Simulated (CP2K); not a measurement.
**r2SCAN/def2-TZVP run of C2H3O+ (SMILES CC#[O+])**

Aim: the vertical singlet–triplet gap of C2H3O+ at r2SCAN/def2-TZVP, from 2 runs. 

Program for the calculation: CP2K 2026.2.

1 further run of the same task is left out (set aside as unsound or not needed).

## 1. The structure to begin with

C2H3O+ has 6 atoms, charge +1, and is taken as a singlet. SMILES: `CC#[O+]`. The coordinates come from a PBE0-D4/def2-TZVP relaxation.

Bond lengths: C1–C2 1.418 Å, C2–O3 1.111 Å, C1–H4 1.098 Å, C1–H5 1.098 Å, C1–H6 1.098 Å. Angles: C1–C2–O3 180.0°, C2–C1–H4 108.3°, C2–C1–H5 108.3°, C2–C1–H6 108.3°, H4–C1–H5 110.6°, H4–C1–H6 110.6°, H5–C1–H6 110.6°.

## 2. A single-point energy at r2SCAN/def2-TZVP

gas.inp

```
&FORCE_EVAL
   METHOD Quickstep
   &DFT
      BASIS_SET_FILE_NAME ./def2_tzvp.basis
      POTENTIAL_FILE_NAME POTENTIAL
      CHARGE 1
      MULTIPLICITY 1
      &QS
         METHOD GAPW
         EPS_DEFAULT 1.0E-10
      &END QS
      &MGRID
         CUTOFF 280
         REL_CUTOFF 50
         NGRIDS 4
      &END MGRID
      &POISSON
         PERIODIC NONE
         POISSON_SOLVER MULTIPOLE
      &END POISSON
      &SCF
         SCF_GUESS ATOMIC
         EPS_SCF 1.0E-06
         MAX_SCF 30
         &OT ON
            MINIMIZER DIIS
            PRECONDITIONER FULL_ALL
         &END OT
         &OUTER_SCF
            EPS_SCF 1.0E-06
            MAX_SCF 8
         &END OUTER_SCF
      &END SCF
      &XC
         &XC_FUNCTIONAL
            &MGGA_X_R2SCAN
            &END MGGA_X_R2SCAN
            &MGGA_C_R2SCAN
            &END MGGA_C_R2SCAN
         &END XC_FUNCTIONAL
      &END XC
      &PRINT
         &MOMENTS
            PERIODIC F
            REFERENCE COM
            MAX_MOMENT 1
         &END MOMENTS
         &MO_CUBES
            NLUMO 5
            NHOMO -1
            WRITE_CUBE F
         &END MO_CUBES
         &LOWDIN ON
         &END LOWDIN
         &HIRSHFELD OFF
         &END HIRSHFELD
      &END PRINT
   &END DFT
   &SUBSYS
      &CELL
         ABC [angstrom] 9.7 9.6 9.1
         PERIODIC NONE
      &END CELL
      &COORD
         UNIT bohr
         C     -0.6077359     0.5827915    -0.3639613
         C      1.1672838    -1.1198517     0.6991987
         O      2.5585002    -2.4528645     1.5320010
         H     -0.1392728     0.8448966    -2.3682048
         H     -2.5021864    -0.2381055    -0.1577921
         H     -0.4764000     2.3833226     0.6585696
      &END COORD
      &TOPOLOGY
         &CENTER_COORDINATES
         &END CENTER_COORDINATES
      &END TOPOLOGY
      &KIND C
         BASIS_SET def2-TZVP
         POTENTIAL ALL
         LEBEDEV_GRID 194
         RADIAL_GRID 100
      &END KIND
      &KIND O
         BASIS_SET def2-TZVP
         POTENTIAL ALL
         LEBEDEV_GRID 194
         RADIAL_GRID 100
      &END KIND
      &KIND H
         BASIS_SET def2-TZVP
         POTENTIAL ALL
         LEBEDEV_GRID 194
         RADIAL_GRID 100
      &END KIND
   &END SUBSYS
&END FORCE_EVAL
&GLOBAL
   PROJECT_NAME gas
   RUN_TYPE ENERGY
   PRINT_LEVEL MEDIUM
&END GLOBAL
```

On the command line:

```
$ OMP_NUM_THREADS=1 cp2k.psmp -i gas.inp > gas.out 2>&1
```

Output (excerpt; [...] marks lines left out):

```text
CP2K| version string:                                       CP2K version 2026.2
[...]
 GLOBAL| Method name                                                        CP2K
[...]
 GLOBAL| Run type                                                         ENERGY
[...]
 DFT| Spin restricted Kohn-Sham (RKS) calculation                            RKS
 DFT| Multiplicity                                                             1
[...]
 DFT| Charge                                                                   1
[...]
 FUNCTIONAL| MGGA_X_R2SCAN:
[...]
 FUNCTIONAL| MGGA_C_R2SCAN:
[...]
 QS| Method:                                                                GAPW
[...]
 QS| Density cutoff [a.u.]:                                                140.0
[...]
 QS| Relative density cutoff [a.u.]:                                        25.0
[...]
                             - Atoms:                                          6
[...]
                             - Spherical basis functions:                    111
[...]
 Number of electrons:                                                         22
[...]
     1 OT DIIS     0.15E+00    1.2     0.25784303      -144.1193357310 -1.44E+02
[...]
    25 OT DIIS     0.15E+00    1.3     0.00000061      -152.9017982394 -9.65E-10
  *** SCF run converged in    25 steps ***
[...]
  Overlap energy of the core charge distribution:               0.00002406313103
  Self energy of the core charge distribution:               -135.36703534257913
  Core Hamiltonian energy:                                    -19.99179586636965
  Hartree energy:                                              43.82948273358556
  Exchange-correlation energy:                                 -7.30776885049761
[...]
                     Mulliken Population Analysis
 #  Atom  Element  Kind  Atomic population                           Net charge
       1     C        1          6.186807                             -0.186807
       2     C        1          5.706832                              0.293168
       3     O        2          7.837393                              0.162607
       4     H        3          0.756808                              0.243192
       5     H        3          0.755934                              0.244066
       6     H        3          0.756226                              0.243774
 # Total charge                             22.000000                  1.000000
[...]
  Dipole moment [Debye]
    X= -0.2272570E+01 Y=  0.2180810E+01 Z= -0.1366356E+01  Total=      3.4332839
[...]
 WARNING : did not converge in ot_eigensolver
 number of iterations          299  exceeded maximum
 current gradient / target gradient   5.0888235708841081E-004  /    1.0000000000000001E-005
[...]
 HOMO - LUMO gap [eV] :    8.872936
 ENERGY| Total FORCE_EVAL ( QS ) energy [hartree]           -152.901798239442570
[...]
```

It took 35 s on 1 thread of Arm Neoverse V2, shared host; peak memory 0.55 GiB.

## 3. The triplet, same level

molecule.xyz

```xyz
6

C     -0.321600     0.308400    -0.192600
C      0.617700    -0.592600     0.370000
O      1.353900    -1.298000     0.810700
H     -0.073700     0.447100    -1.253200
H     -1.324100    -0.126000    -0.083500
H     -0.252100     1.261200     0.348500
```

gas.inp

```
&global
  project_name gas
  run_type ENERGY
  print_level MEDIUM
&end global
&force_eval
  method QUICKSTEP
  &dft
    basis_set_file_name ./def2_tzvp.basis
    potential_file_name POTENTIAL
    charge 1
    multiplicity 3
    unrestricted_kohn_sham T
    &qs
      method GAPW
      eps_default 1.0E-10
    &end qs
    &mgrid
      cutoff 280
      rel_cutoff 50
      ngrids 4
    &end mgrid
    &poisson
      periodic NONE
      poisson_solver MULTIPOLE
    &end poisson
    &scf
      scf_guess ATOMIC
      eps_scf 1.0E-06
      max_scf 30
      &ot
        minimizer CG
        preconditioner FULL_SINGLE_INVERSE
      &end ot
      &outer_scf
        eps_scf 1.0E-06
        max_scf 5
      &end outer_scf
    &end scf
    &xc
      &xc_functional
        &mgga_x_r2scan
        &end mgga_x_r2scan
        &mgga_c_r2scan
        &end mgga_c_r2scan
      &end xc_functional
    &end xc
    &print
      &moments
        periodic F
        reference COM
        max_moment 1
      &end moments
      &mo_cubes
        nlumo 3
        nhomo -1
        write_cube F
      &end mo_cubes
      &lowdin ON
      &end lowdin
      &hirshfeld OFF
      &end hirshfeld
    &end print
  &end dft
  &subsys
    &cell
      abc 9.7 9.6 9.1
      periodic NONE
    &end cell
    &topology
      coord_file_name molecule.xyz
      coord_file_format XYZ
      &center_coordinates
      &end center_coordinates
    &end topology
    &kind C
      basis_set def2-TZVP
      potential ALL
      lebedev_grid 194
      radial_grid 100
    &end kind
    &kind O
      basis_set def2-TZVP
      potential ALL
      lebedev_grid 194
      radial_grid 100
    &end kind
    &kind H
      basis_set def2-TZVP
      potential ALL
      lebedev_grid 194
      radial_grid 100
    &end kind
  &end subsys
&end force_eval
```

On the command line:

```
$ OMP_NUM_THREADS=1 cp2k.psmp -i gas.inp > gas.out 2>&1
```

Output (excerpt; [...] marks lines left out):

```text
CP2K| version string:                                       CP2K version 2026.2
[...]
 GLOBAL| Method name                                                        CP2K
[...]
 GLOBAL| Run type                                                         ENERGY
[...]
 DFT| Spin unrestricted (spin-polarized) Kohn-Sham calculation               UKS
 DFT| Multiplicity                                                             3
[...]
 DFT| Charge                                                                   1
[...]
 FUNCTIONAL| MGGA_X_R2SCAN:
[...]
 FUNCTIONAL| MGGA_C_R2SCAN:
[...]
 QS| Method:                                                                GAPW
[...]
 QS| Density cutoff [a.u.]:                                                140.0
[...]
 QS| Relative density cutoff [a.u.]:                                        25.0
[...]
                             - Atoms:                                          6
[...]
                             - Spherical basis functions:                    111
[...]
 Number of electrons:                                                         12
[...]
     1 OT CG       0.80E-01    2.3     0.25442766      -143.0464771615 -1.43E+02
[...]
    15 OT CG       0.30E-02    2.4     0.00000098      -152.6186834488 -1.00E-11
  *** SCF run converged in    15 steps ***
[...]
  Overlap energy of the core charge distribution:               0.00002406313219
  Self energy of the core charge distribution:               -135.36703534257913
  Core Hamiltonian energy:                                    -19.55693683205515
  Hartree energy:                                              43.64389275443185
  Exchange-correlation energy:                                 -7.32331414951617
[...]
  Dipole moment [Debye]
    X= -0.2197920E+01 Y=  0.2134493E+01 Z= -0.1434368E+01  Total=      3.3829461
[...]
 HOMO - LUMO gap [eV] :    1.283464
 ENERGY| Total FORCE_EVAL ( QS ) energy [hartree]           -152.618683448809406
[...]
```

Wall time 10 min (1 thread of Arm Neoverse V2, shared host); peak memory 0.69 GiB.

## 4. What came out

Level: r2SCAN/def2-TZVP.

```
                                        quantity          value
                           singlet: total energy  -152.90180 Eh
                            singlet: HOMO energy      -18.01 eV
                            singlet: LUMO energy       -9.14 eV
                          singlet: HOMO–LUMO gap        8.87 eV
                           triplet: total energy  -152.61868 Eh
     triplet: HOMO energy (highest over α and β)      -10.57 eV
                                   triplet: ⟨S²⟩          2.009
vertical energy of the triplet above the singlet       7.704 eV
```

In words: At this shape the triplet lies 7.70 eV (743 kJ/mol) above the singlet.
